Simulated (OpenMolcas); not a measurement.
# C2H5O− (ethanolate), step by step

We compute the energy (HF/ANO-RCC-MB), then a single-point energy (CASSCF(4,4)/ANO-RCC-VDZP), then the energy (CASPT2(4,4)/ANO-RCC-VDZP) of C2H5O− (ethanolate). 

Program for the calculation: OpenMolcas 26.06.

### Step 1. The molecule

C2H5O−: 8 atoms, total charge -1, spin state singlet. As SMILES, `CC[O-]`. Geometry: relaxed at GFN2-xTB.

Bond lengths: C1–C2 1.579 Å, C2–O3 1.295 Å, C1–H4 1.094 Å, C1–H5 1.090 Å, C1–H6 1.090 Å, C2–H7 1.162 Å, C2–H8 1.162 Å. Some angles: C1–C2–O3 116.1°, C1–C2–H7 103.6°, C1–C2–H8 103.6°, O3–C2–H7 114.7°, O3–C2–H8 114.7°, C2–C1–H4 111.2°, C2–C1–H5 109.6°, C2–C1–H6 109.6°, H7–C2–H8 102.5°, H4–C1–H5 109.1°.

### Step 2. A single-point energy at HF/ANO-RCC-MB (DKH2) (run 1)

input.xyz

```xyz
8

C     -0.446280     0.594230    -0.263520
C      0.477670    -0.570660     0.267650
O      1.695330    -0.242880     0.563060
H     -1.454700     0.230950    -0.482150
H     -0.015560     1.016440    -1.170930
H     -0.506470     1.382800     0.486080
H      0.380600    -1.390740    -0.549500
H     -0.130580    -1.020160     1.149300
```

step1.input

```
&GATEWAY
  Coord=input.xyz
  Basis=ANO-RCC-MB
  Group=NoSym

&SEWARD

&SCF
  Charge=-1
  PrOrbitals=0
```

On the command line:

```sh
$ export MOLCAS_MEM=1860
$ pymolcas step1.input > step1.log
```

The log of the run, cut to the lines that bear on the results:

```text
--- Start Module: gateway ---
[...]
--- Stop Module: gateway /rc=_RC_ALL_IS_WELL_ ---
--- Start Module: seward ---
[...]
      Basis functions           20
--- Stop Module: seward /rc=_RC_ALL_IS_WELL_ ---
--- Start Module: scf ---
[...]
       Convergence after  13 Iterations
[...]
::    Total SCF energy                               -153.3281783275
[...]
      Total spin, S                                     0.0000000000
[...]
      Total electronic charge=   26.000000
      Total            charge=   -1.000000
[...]
      Dipole Moment (debye):
      Origin of the operator (angstrom)=    0.5719   -0.0751    0.1884
                   X= -3.3880E+00               Y=  8.0365E-01               Z= -1.1949E+00           Total=  3.6813E+00
      Center of Charge (angstrom)
[...]
--- Stop Module: scf /rc=_RC_ALL_IS_WELL_ ---
[...]
```

Wall time 2 s (1 thread of Arm Neoverse V1, shared host); peak memory 0.38 GiB.

### Step 3. A single-point energy at CASSCF(4,4)/ANO-RCC-VDZP (DKH2, RICD fitting) (run 2)

input.xyz is that of step 2.

step2.inp

```
* C2H5O CASSCF

&gateway
  coord = input.xyz
  basis = ANO-RCC-MB
  group = NoSym

&seward

&rasscf
  fileorb = $CurrDir/step1.ScfOrb
  spin = 1
  nactel = 4 0 0
  inactive = 11
  ras2 = 4
  orblisting = Nothing
>>> COPY $Project.RunFile RUNFIL1
>>> COPY $Project.RasOrb INPORB

&gateway
  coord = input.xyz
  basis = ANO-RCC-VDZP
  group = NoSym
  ricd

&seward
>>> COPY $Project.RunFile RUNFIL2

&expbas

&rasscf
  fileorb = $Project.ExpOrb
  spin = 1
  nactel = 4 0 0
  inactive = 11
  ras2 = 4
  orblisting = Nothing
  orbappear = Compact
```

On the command line:

```sh
$ export MOLCAS_MEM=1860
$ pymolcas step2.inp > step2.log
```

The log of the run, cut to the lines that bear on the results:

```text
--- Start Module: gateway ---
[...]
--- Stop Module: gateway /rc=_RC_ALL_IS_WELL_ ---
[...]
      Basis functions           20
[...]
      Number of active orbitals                  4
[...]
      Spin quantum number                      0.0
[...]
      Active orbitals                            4
[...]
      Number of CSFs                            20
[...]
      Number of root(s) required                 1
[...]
 ###    WARNING: Large orbital rotation.                                     ###
 ###############################################################################
      Molecular orbital  14 of symmetry 1 MO space 2  weight is    0.273181
[...]
      Convergence after 14 iterations
[...]
      printout of CI-coefficients larger than  0.05 for root  1
      energy=    -153.362892
      conf/sym  1111     Coeff  Weight
             1  2200   0.98801 0.97617
             6  2020  -0.05283 0.00279
             8  2002  -0.07777 0.00605
            10  udud   0.09663 0.00934
            12  0220  -0.06762 0.00457
      Natural orbitals and occupation numbers for root  1
      sym 1:   1.979633   1.972409   0.024613   0.023345
      ************************************************************************************************************************
      *                                                    Final results                                                     *
[...]
::    RASSCF root number  1 Total energy:   -153.36289193
[...]
      Basis functions           67
[...]
--- Start Module: expbas ---
[...]
--- Stop Module: expbas /rc=_RC_ALL_IS_WELL_ ---
--- Start Module: rasscf ---
[...]
      Convergence after 15 iterations
[...]
      Natural orbitals and occupation numbers for root  1
      sym 1:   1.978366   1.974690   0.024692   0.022252
      ************************************************************************************************************************
      *                                                    Final results                                                     *
[...]
::    RASSCF root number  1 Total energy:   -153.62614788
[...]
      Total electronic charge=   26.000000
      Total            charge=   -1.000000
[...]
      Dipole Moment (debye):
      Origin of the operator (angstrom)=    0.5719   -0.0751    0.1884
                   X= -3.5384E+00               Y=  7.0114E-01               Z= -1.2178E+00           Total=  3.8072E+00
      Center of Charge (angstrom)
[...]
--- Stop Module: rasscf /rc=_RC_ALL_IS_WELL_ ---
[...]
```

Run time: 6.6 s. Hardware: 1 thread of Arm Neoverse V1, shared host; peak memory 0.38 GiB.

### Step 4. A single-point energy at CASPT2(4,4)/ANO-RCC-VDZP (DKH2, RICD fitting, ipea shift 0.25 Eh, pt2 variant SS) (run 3)

input.xyz is that of step 3.

step3.inp

```
* C2H5O CASPT2
&GATEWAY
COORD
input.xyz
BASIS
ANO-RCC-VDZP
GROUP
NoSym
RICD
&SEWARD
&RASSCF
FILEORB
$CurrDir/step2.RasOrb
SPIN
1
NACTEL
4 0 0
INACTIVE
11
RAS2
4
ORBLISTING
Nothing
ORBAPPEAR
Compact
&CASPT2
IMAGINARY
0.2
```

On the command line:

```sh
$ export MOLCAS_MEM=1860
$ pymolcas step3.inp > step3.log
```

The log of the run, cut to the lines that bear on the results:

```text
--- Start Module: gateway ---
[...]
--- Stop Module: gateway /rc=_RC_ALL_IS_WELL_ ---
[...]
      Basis functions           67
[...]
--- Start Module: rasscf ---
[...]
      Number of active orbitals                  4
[...]
      Spin quantum number                      0.0
[...]
      Active orbitals                            4
[...]
      Number of CSFs                            20
[...]
      Number of root(s) required                 1
[...]
      Convergence after  4 iterations
[...]
      printout of CI-coefficients larger than  0.05 for root  1
      energy=    -153.626148
      conf/sym  1111     Coeff  Weight
             1  2200  -0.98827 0.97668
             8  2002   0.07122 0.00507
            10  udud  -0.09743 0.00949
            12  0220   0.06910 0.00477
      Natural orbitals and occupation numbers for root  1
      sym 1:   1.978366   1.974690   0.024692   0.022252
      ************************************************************************************************************************
      *                                                    Final results                                                     *
[...]
::    RASSCF root number  1 Total energy:   -153.62614788
[...]
      Total electronic charge=   26.000000
      Total            charge=   -1.000000
[...]
      Dipole Moment (debye):
      Origin of the operator (angstrom)=    0.5719   -0.0751    0.1884
                   X= -3.5384E+00               Y=  7.0116E-01               Z= -1.2178E+00           Total=  3.8072E+00
      Center of Charge (angstrom)
[...]
--- Stop Module: rasscf /rc=_RC_ALL_IS_WELL_ ---
[...]
--- Start Module: caspt2 ---
[...]
      E2 (Variational):          -0.4744947137
      Total energy:            -154.1006425961
[...]
      Reference weight:           0.86608
[...]
::    CASPT2 Root  1     Total energy:   -154.10064260
[...]
--- Stop Module: caspt2 /rc=_RC_ALL_IS_WELL_ ---
[...]
```

It took 4.2 s on 1 thread of Arm Neoverse V1, shared host; peak memory 0.1 GiB.

### Step 5. Outcome

| quantity | value |
| --- | --- |
| run 1, HF/ANO-RCC-MB: total energy | -153.32818 Eh |
| run 1, HF/ANO-RCC-MB: HOMO energy | -0.66 eV |
| run 1, HF/ANO-RCC-MB: LUMO energy | 19.72 eV |
| run 1, HF/ANO-RCC-MB: HOMO–LUMO gap (to an unbound level, set by the basis) | 20.38 eV |
| run 2, CASSCF(4,4)/ANO-RCC-VDZP: total energy | -153.62615 Eh |
| run 3, CASPT2(4,4)/ANO-RCC-VDZP: total energy | -154.10064 Eh |

What this shows: Mulliken charges (run 2, CASSCF(4,4)/ANO-RCC-VDZP) run from -0.88 on O3 to +0.48 on C2; they depend strongly on the basis.
